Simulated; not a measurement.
Job for the program: R-CCSD(T)/aug-cc-pVDZ on NH3 (SMILES N) with ghost functions, monomers drawn apart or pushed together.

Input:
```yaml
crystal:
  periodic: [false, false, false]
  atoms:
    - {symbol: N, position_ang: [-0.12997870, -0.12656687, -0.16964625]}
    - {symbol: H, position_ang: [-0.35564715, 0.83948725, 0.03754899]}
    - {symbol: H, position_ang: [-0.91526728, -0.69402891, 0.12766004]}
    - {symbol: H, position_ang: [0.66495904, -0.38287252, 0.40425204]}
basis:
  gaussian:
    orbitals: aug-cc-pVDZ
    ghost_atoms:
      - {symbol: C, position_ang: [0.61920434, -0.14260249, 4.33964160]}
      - {symbol: O, position_ang: [-0.25064880, 0.20076441, 4.96496227]}
magnetization: {spin_polarized: false}
correlation: {method: ccsd_t, electrons: outside_noble_gas}
scf: {lower_state_search: off}
```

The head of its log:

```
WARN dft: RAYON_NUM_THREADS=1 ignored (pool sized by the plan → 1); use --threads N
Functional definition: HF
these checks for a lower state are left out or cut short: stability, starts, cluster_reference, orbital_swaps, neighbouring_geometries, increment
integrals: 0.09 GiB planned
736 factors; integrals over basis functions are off by at most 8.5e-4 eV
mean field: 0.12 GiB planned
mean field evaluation 1: about -1527.4371 eV, gradient 3.1e1 eV
mean field evaluation 2: about -1527.4367 eV, gradient 3.1e1 eV
mean field evaluation 4: about -1529.4148 eV, gradient 1.6e0 eV
mean field evaluation 8: about -1529.4265 eV, gradient 6.5e-4 eV
mean field -1529.42648663 eV, -56.2053867011 hartree, gradient 2.5e-6 eV, S^2 0.000000; 0 other end points of the search recorded, 0 dependent functions left out
1 core orbitals not correlated
reference -1529.42648663 eV, -56.2053867011 hartree; 4, 4 occupied and 91, 91 virtual orbitals, 736 factors
```

Problem. Give the final energy of this run.

Solution. -56.4253 hartree (reference determinant -56.2054, T1 diagnostic 0.010).
